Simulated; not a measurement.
Consider the substitution at a C–N bond: `N=COCN` + H–F → `N=COCF` + NH₃.

Program: an electronic-structure code. Geometries: PBE0-D4/def2-TZVP. ΔE: electronic, gas phase. CCSD(T)/CBS is the MP2 limit (def2-TZVPP, def2-QZVPP) plus CCSD(T) − MP2 in def2-TZVPP, frozen cores. This one scheme is used for every species. Functionals use def2-TZVPP. One conformer a species, not always the lowest.

```json
{"level": "PBE-D4", "ΔE (kJ/mol)": "10.3", "difference from CCSD(T)/CBS": "-3.7"}
{"level": "ωB97M-V", "ΔE (kJ/mol)": "7.2", "difference from CCSD(T)/CBS": "-6.8"}
{"level": "B2PLYP", "ΔE (kJ/mol)": "6.6", "difference from CCSD(T)/CBS": "-7.4"}
{"level": "SCS-MP2/def2-TZVPP", "ΔE (kJ/mol)": "10.3", "difference from CCSD(T)/CBS": "-3.7"}
{"level": "CCSD/def2-TZVPP", "ΔE (kJ/mol)": "8.0", "difference from CCSD(T)/CBS": "-6.0"}
{"level": "HF/def2-QZVPP", "ΔE (kJ/mol)": "-6.5", "difference from CCSD(T)/CBS": "-20.5"}
{"level": "MP2/def2-QZVPP", "ΔE (kJ/mol)": "19.7", "difference from CCSD(T)/CBS": "5.7"}
{"level": "HF/CBS(def2)", "ΔE (kJ/mol)": "-6.4", "difference from CCSD(T)/CBS": "-20.4"}
{"level": "MP2/CBS(def2)", "ΔE (kJ/mol)": "21.5", "difference from CCSD(T)/CBS": "7.5"}
{"level": "CCSD/CBS(def2)", "ΔE (kJ/mol)": "12.3", "difference from CCSD(T)/CBS": "-1.7"}
{"level": "CCSD(T)/CBS", "ΔE (kJ/mol)": "14.0", "difference from CCSD(T)/CBS": "0"}
```

Largest T1 diagnostic among the species: 0.013.

In def2-TZVPP, CCSD(T) changes the Hartree–Fock value by +16.3 kJ/mol (the triples alone add +1.7 kJ/mol) and MP2 changes it by +23.9 kJ/mol. The D4 term adds +4.3 kJ/mol with B3LYP and +2.4 kJ/mol with PBE0; it sums over pairs of atoms, weighted by their polarisabilities, and B3LYP, whose exchange is more repulsive, gets the larger term.

B3LYP here is the variant with VWN-RPA as its local correlation; programs differ in this.

CCSD(T)/CBS has its own doubt, a few kJ/mol and more with outer-core shells, so smaller differences from it don't rank the levels.

Wall times of runs on species here (2 to 11 atoms): PBE0-D4/def2-TZVPP single point (4 runs), 0.15 to 3.3 s each on 2 to 4 threads; wB97M-V/def2-TZVPP single point (4 runs), 0.55 to 12 s each on 2 to 4 threads; PBE0-D4/def2-TZVP vibrational analysis (3 runs), 1.2 s to 2.2 min each on 2 threads; CCSD(T)/def2-TZVPP single point (4 runs), 0.25 s to 2.4 min each on 2 to 4 threads. They ran on various AMD EPYC, Arm Neoverse and Intel Xeon processors (where recorded). Some hosts were shared, and the program was a development build.
